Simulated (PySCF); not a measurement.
Gas-phase reaction: 3 C4H8 (1-butene) + 4 C3H3 (propargyl) ⇌ 6 C4H6 (butadiene)

Computed with PySCF and rigid-rotor harmonic-oscillator thermochemistry at 1 bar. The comparison is the NASA 1993 polynomial table, which mixes measured and estimated data. S°(298 K) at PBE0/def2-TZVP differs from the NASA 1993 table for C4H8 (1-butene) (-15 J/mol/K); whether the harmonic model or the table's entry is off was not settled. † marks an energy on the PBE0/def2-TZVP geometry and frequencies; other levels use their own. MP2 freezes the core. 6-31G* has spherical d functions here. Open shells (unrestricted): C3H3 (propargyl) (multiplicity 2); the rest are closed-shell singlets. B3LYP is the form with VWN-RPA correlation. MP2 isn't extrapolated to the basis-set limit; its ΔH°(298 K) is -845.4 kJ in def2-SVP and -863.0 kJ in def2-TZVPP. The harmonic model lacks anharmonicity and excited electronic states, which grow with temperature; levels with a mode under 35 cm⁻¹ are left out. Internal rotation in C4H8 (1-butene), C4H6 (butadiene) is treated as a harmonic vibration of one conformer, which makes the entropy rough. The table's entry may be an old estimate for C3H3 (propargyl) (not checked at source). Warning, spin contamination: C3H3 (propargyl) (HF/6-31G*, MP2/def2-SVP†).

```
level               ΔH°(298 K), kJ  minus table  ΔG°(1600 K), kJ
------------------  --------------  -----------  ---------------
table                       -722.4            -           -334.5
B3LYP/def2-TZVP†            -698.9         23.5           -295.0
BLYP/def2-TZVP†             -697.0         25.4           -293.1
HF/6-31G*                   -462.5        259.9            -29.8
M06-2X/def2-TZVP†           -716.0          6.4           -312.1
MP2/def2-SVP†               -845.4       -123.0           -441.5
PBE/def2-SVP                -733.0        -10.6           -327.0
PBE0/def2-QZVP†             -697.2         25.2           -293.3
LDA/def2-TZVP†              -789.8        -67.4           -385.9
ωB97M-V/def2-TZVP†          -711.8         10.6           -307.9
ωB97X-V/def2-TZVP†          -702.9         19.5           -299.0
```
